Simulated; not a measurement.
Results of r²SCAN (plane waves, PAW) for cubic perovskite CsSnBr₃.

Excerpt of the program's output:

```
Crystal: 5 atoms, lattice volume = 198.055 Å³
Basis set: ecut = 560 eV, 6031 PW (Γ), exchange–correlation on 135×135×135 points (27 copies of the dense FFT grid, shifted against one another)
Bands: 27, of which v1, the nominal top of the filled ones, is band 22 counted from 1 (21 counted from 0)
Symmetry: 48 space group operations
Space group: Pm-3m (ITA 221), of the structure as read, at distance tolerance 5.8e-5 Å
k-points: 20 of 216
Functional: x = r2scan, c = r2scan; τ floored in thin density (d = 2e-4 eV/Å³)
SCF iter   1: F=—  HF=-20109.904946 eV  |F-HF|=—  |Δ(HF+E_count)|=         —  Δρ=3.06e-3  dr2=3.04e-2  dr2_τ=7.00e-3
SCF iter   2: F=—  HF=-20109.924327 eV  |F-HF|=—  |Δ(HF+E_count)|=   1.94e-2  Δρ=1.53e-3  dr2=8.84e-3  dr2_τ=1.67e-4
  ...
SCF iter   7: F=—  HF=-20109.922566 eV  |F-HF|=—  |Δ(HF+E_count)|=   7.18e-8  Δρ=2.17e-6  dr2=1.04e-8  dr2_τ=3.17e-10
SCF iter   8: F=-20109.922566 eV  HF=-20109.922566 eV  |F-HF|=1.78e-10  |Δ(HF+E_count)|=   3.08e-9  Δρ=5.34e-7  dr2=3.85e-10  dr2_τ=3.31e-11
SCF 1 converged in 8 iterations: F = -20109.922566 eV  dr2 = 3.85e-10
SCF converged after 8 iterations
Free energy (F): -20109.922566 eV
Internal energy: -20109.922566 eV  (E = F + TS)
E sigma→0 (E₀):  -20109.922566 eV
Fermi energy:    4.860117 eV
--- Forces (eV/Å), atoms counted from 1 ---
  atom   1  Cs    -0.00000000     0.00000000    -0.00000000
  atom   2  Sn     0.00000000     0.00000000     0.00000000
  atom   3  Br    -0.00000000     0.00000000    -0.00000000
  atom   4  Br    -0.00000000    -0.00000000    -0.00000000
  atom   5  Br    -0.00000000    -0.00000000     0.00000000
--- Stress (GPa, compression-positive) ---
       -0.000522       0.000000       0.000000
        0.000000      -0.000522       0.000000
        0.000000       0.000000      -0.000522
  P = ⅓ Tr σ = -0.0005 GPa (-0.005 kbar)
```

### Question
Write an input file that produces this run.

### Answer
This is not unique; one that fits is 
Input:
```yaml
crystal:
  lattice:
    - [5.8290155603, 0.0, 0.0]
    - [0.0, 5.8290155603, 0.0]
    - [0.0, 0.0, 5.8290155603]
  atoms:
    - { symbol: Cs, position: [0.0, 0.0, 0.0] }
    - { symbol: Sn, position: [0.5, 0.5, 0.5] }
    - { symbol: Br, position: [0.5, 0.0, 0.5] }
    - { symbol: Br, position: [0.0, 0.5, 0.5] }
    - { symbol: Br, position: [0.5, 0.5, 0.0] }
basis:
  ecutwfc: 560
  ecutrho_ratio: 4
  xc_grid: 3
kpoints:
  mp_grid: { grid: [6, 6, 6] }
hamiltonian:
  xc: r2scan
  dispersion: none
  pseudopotentials: { kind: paw }
scf:
  occupations: { method: fermi_dirac, width: 0.01 }
  convergence: { dr2_threshold: 0.0000000005 }
output:
  forces: true
  stress: true
  eigenvalues: true
```

The PAW data were made under PBE.

Note: this is a single point on the ideal cubic cell, where symmetry makes the forces vanish, so the cell can be a saddle point above a distorted one.

The program is an electronic-structure code.
